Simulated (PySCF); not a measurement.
# Gas-phase basicity (−ΔG): calculation against experiment

Energies: ωB97X-D3(BJ)/def2-TZVP (PySCF, density fitting, integration grid level 2) on PBE0-D3(BJ)/def2-SVP structures. Zero-point and thermal terms (298.15 K, 1 bar) come from unscaled PBE0-D3(BJ)/def2-SVP harmonic frequencies, with soft modes damped to free rotors in the entropy.

| molecule | computed / kJ/mol | measured / kJ/mol | difference |
| --- | --- | --- | --- |
| `N=C=O` (CHNO) | 701 | 719 | -18 |
| `N#CC=C=O` (C3HNO) | 773 | 751 | 22 |
| vinyl acetate, `C=COC(C)=O` (C4H6O2) | 816 | 783 | 33 |
| `COC(C)=S` (C3H6OS) | 838 | 816 | 21 |
| 3-fluoroaniline, `Nc1cccc(F)c1` (C6H6FN) | 859 | 836 | 24 |
| acrylamide, `C=CC(N)=O` (C3H5NO) | 842 | 840 | 2 |
| propionamide, `CCC(N)=O` (C3H7NO) | 852 | 845 | 7 |

Measured values: NIST Chemistry WebBook, evaluated or the median of agreeing entries. Evaluated proton affinities, basicities and acidities carry uncertainties of about 8 kJ/mol, some more. Mean signed difference 13.0 kJ/mol, mean absolute 18.1 kJ/mol, over these rows.

vinyl acetate: the gap is larger than usual, and may come from another state, site, conformer or species, from the functional or basis, or from an outlying measurement.

Q: What do calculation and experiment give for 2-pentyne, `CC#CCC` (C5H8)?

A: Computed 760 kJ/mol, measured 778 kJ/mol.

Differences come from unrounded values, so a last digit can differ from that of the printed terms.

Time and hardware: 8 timed runs behind this (inputs of 4 to 14 atoms) needed 38 s to 48 min of wall time each (median 12 min), on one thread of various Arm Neoverse and Intel Xeon processors. The hosts were shared with other jobs.
